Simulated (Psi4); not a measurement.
# BCl2 (SMILES Cl[B]Cl) at UTPSS/cc-pVTZ-DK (sfX2C, sweep point 2)

Aim: the vertical doublet–quartet gap of BCl2 at UTPSS/cc-pVTZ-DK (sfX2C, sweep point 2), from 2 runs. 

The results are computed with Psi4 1.11.

**1. The structure to begin with**

BCl2: 3 atoms, total charge 0, spin state doublet. SMILES: `Cl[B]Cl`. The coordinates come from a PBE0-D4/def2-TZVP relaxation.

Bond lengths: Cl1–B2 1.720 Å, B2–Cl3 1.720 Å. Angles: Cl1–B2–Cl3 125.4°.

**2. The energy at UTPSS/cc-pVTZ-DK (sfX2C, sweep point 2)**

Contents of job.dat:

```
memory 1600 mb

molecule {
  0 2
  Cl     0.70203326    -2.88296618     0.05669178
  B     -0.87664395    -0.09505322    -0.48547064
  Cl     0.15401268     2.85556515     0.40383447
  units bohr
  symmetry c1
}

set {
  basis cc-pVTZ-DK
  reference uks
  puream true
  scf_type pk
  dft_radial_points 99
  dft_spherical_points 590
  maxiter 150
  relativistic x2c
}

energy_value = energy("tpss")
```

On the command line:

```console
$ psi4 -n 1 job.dat job.out
```

job.out:

```text
[...]
  Running in c1 symmetry.
[...]
  Nuclear repulsion =  102.359078380213518
[...]
  Multiplicity = 2
[...]
  Nalpha       = 20
  Nbeta        = 19
[...]
    Number of basis functions: 98
[...]
    WARNING: The X2C and Dirac Hamiltonians have substatially different eigenvalues!
             This is probably caused by the recontraction of the basis set.
[...]
   @UKS iter   1:  -948.09162230743630    7.70490e-03   4.47082e-03 DIIS/ADIIS
[...]
   @UKS iter   8:  -948.19030989371856   -2.06077e-07   6.83360e-07 DIIS
[...]
   @S^2 Observed:                7.536523576E-01
[...]
    Orbital Energies [Eh]
    ---------------------
    Alpha Occupied:
       1A   -101.398147     2A   -101.398136     3A     -9.339444
       4A     -9.339433     5A     -7.056948     6A     -7.056937
       7A     -7.051933     8A     -7.051922     9A     -7.050224
      10A     -7.050214    11A     -6.708927    12A     -0.829994
      13A     -0.801076    14A     -0.481877    15A     -0.411763
      16A     -0.363215    17A     -0.361941    18A     -0.319201
      19A     -0.307090    20A     -0.195225
    Alpha Virtual:
      21A     -0.101173    22A      0.040320    23A      0.078881
      24A      0.100583    25A      0.131534    26A      0.154083
[...]
  @UKS Final Energy:  -948.19030989371856
   => Energetics <=
    Nuclear Repulsion Energy =            102.3590783802135178
    One-Electron Energy =               -1510.7826307997331696
    Two-Electron Energy =                 521.1004820557382118
    DFT Exchange-Correlation Energy =     -60.8672395299370947
    Empirical Dispersion Energy =           0.0000000000000000
    VV10 Nonlocal Energy =                  0.0000000000000000
    Total Energy =                       -948.1903098937185632
[...]
 Multipole Moments:
 ------------------------------------------------------------------------------------
     Multipole            Electronic (a.u.)      Nuclear  (a.u.)        Total (a.u.)
 ------------------------------------------------------------------------------------
 L = 1.  Multiply by 2.5417464519 to convert [e a0] to [Debye]
 Dipole X            :         -0.3018255            0.4527417            0.1509162
 Dipole Y            :         -0.0166756            0.0248715            0.0081959
 Dipole Z            :          0.0000000           -0.0000000            0.0000000
 Magnitude           :                                                    0.1511386
[...]
```

Wall time 24 s (1 thread of Intel Xeon Platinum 8488C (Sapphire Rapids), shared host); peak memory 0.93 GiB.

**3. The quartet, same level**

Contents of bcl2.inp:

```
memory 1600 MB

molecule geom {
  0 4
  Cl     0.70203326    -2.88296618     0.05669178
  B     -0.87664395    -0.09505322    -0.48547064
  Cl     0.15401268     2.85556515     0.40383447
  units bohr
  symmetry c1
}

set basis cc-pVTZ-DK
set reference uks
set puream true
set scf_type pk
set dft_radial_points 99
set dft_spherical_points 590
set maxiter 150
set relativistic x2c

e, wfn = energy("tpss", return_wfn=True)
```

On the command line:

```console
$ psi4 -n 1 bcl2.inp bcl2.out
```

bcl2.out:

```text
[...]
  Running in c1 symmetry.
[...]
  Nuclear repulsion =  102.359078380213518
[...]
  Multiplicity = 4
[...]
  Nalpha       = 21
  Nbeta        = 18
[...]
    Number of basis functions: 98
[...]
    WARNING: The X2C and Dirac Hamiltonians have substatially different eigenvalues!
             This is probably caused by the recontraction of the basis set.
[...]
   @UKS iter   1:  -947.80319132172076    2.96136e-01   5.67091e-03 DIIS/ADIIS
[...]
   @UKS iter  10:  -947.98784718187756   -1.20208e-08   1.69110e-07 DIIS
[...]
   @S^2 Observed:                3.755598882E+00
[...]
    Orbital Energies [Eh]
    ---------------------
    Alpha Occupied:
       1A   -101.441317     2A   -101.441311     3A     -9.379531
       4A     -9.379527     5A     -7.101023     6A     -7.101017
       7A     -7.093476     8A     -7.093471     9A     -7.087907
      10A     -7.087902    11A     -6.625983    12A     -0.859077
      13A     -0.834051    14A     -0.495336    15A     -0.423212
      16A     -0.401391    17A     -0.377491    18A     -0.363598
      19A     -0.341064    20A     -0.174310    21A     -0.103997
    Alpha Virtual:
      22A      0.025332    23A      0.075501    24A      0.093723
      25A      0.131873    26A      0.161784    27A      0.166291
[...]
  @UKS Final Energy:  -947.98784718187756
   => Energetics <=
    Nuclear Repulsion Energy =            102.3590783802135178
    One-Electron Energy =               -1509.7573156391815701
    Two-Electron Energy =                 520.2681676086315292
    DFT Exchange-Correlation Energy =     -60.8577775315410250
    Empirical Dispersion Energy =           0.0000000000000000
    VV10 Nonlocal Energy =                  0.0000000000000000
    Total Energy =                       -947.9878471818775552
[...]
 Multipole Moments:
 ------------------------------------------------------------------------------------
     Multipole            Electronic (a.u.)      Nuclear  (a.u.)        Total (a.u.)
 ------------------------------------------------------------------------------------
 L = 1.  Multiply by 2.5417464519 to convert [e a0] to [Debye]
 Dipole X            :          0.1378201            0.4527417            0.5905618
 Dipole Y            :          0.0075810            0.0248715            0.0324525
 Dipole Z            :          0.0000000           -0.0000000            0.0000000
 Magnitude           :                                                    0.5914528
[...]
```

Wall time 28 s (1 thread of Intel Xeon Platinum 8488C (Sapphire Rapids), shared host); peak memory 0.93 GiB.

**4. What came out**

Level: UTPSS/cc-pVTZ-DK (sfX2C, sweep point 2).

```
                                        quantity          value
                           doublet: total energy  -948.19031 Eh
                          doublet: dipole moment         0.38 D
     doublet: HOMO energy (highest over α and β)       -5.31 eV
      doublet: LUMO energy (lowest over α and β)       -2.87 eV
                                   doublet: ⟨S²⟩          0.754
                           quartet: total energy  -947.98785 Eh
                          quartet: dipole moment         1.50 D
     quartet: HOMO energy (highest over α and β)       -2.83 eV
                                   quartet: ⟨S²⟩          3.756
vertical energy of the quartet above the doublet       5.509 eV
```

What this shows: At this shape the quartet lies 5.51 eV (127 kcal/mol) above the doublet.
